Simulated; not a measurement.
Anti-La2O3-type Mg3Sb2, treated with PBEsol+SOC (PAW).

Numerical settings: plane-wave cutoff 520 eV, 12×12×6 k mesh (along the axes of the cell as run), Fermi–Dirac smearing 0.01 eV, PAW data made under PBE.

Cell (relaxed at this level):

```yaml
crystal:
  lattice:
    - [2.27532, -3.94098, 0.00000]
    - [2.27532, 3.94098, 0.00000]
    - [0.00000, 0.00000, 7.18201]
  atoms:
    - { symbol: Mg, position: [0.00000, 0.00000, 0.00000] }
    - { symbol: Mg, position: [0.33333, 0.66667, 0.63270] }
    - { symbol: Mg, position: [0.66667, 0.33333, 0.36730] }
    - { symbol: Sb, position: [0.33333, 0.66667, 0.22423] }
    - { symbol: Sb, position: [0.66667, 0.33333, 0.77577] }
```

Estimate the bulk modulus B0 and pressure derivative B′ of the bulk modulus that the calculation returns.


- bulk modulus B0: 44.8 GPa
- pressure derivative B′ of the bulk modulus: 4.3

The run finds no gap.

Note: the gap of the solid is closed in this run; this level leaves the solid without a gap, although one is measured; the bulk modulus comes from volumes at which shape and atoms were relaxed.

Computed values are for the static lattice.

It cost very roughly 60 core-minutes of CPU time.

The program is a quantum-chemistry and plane-wave code.
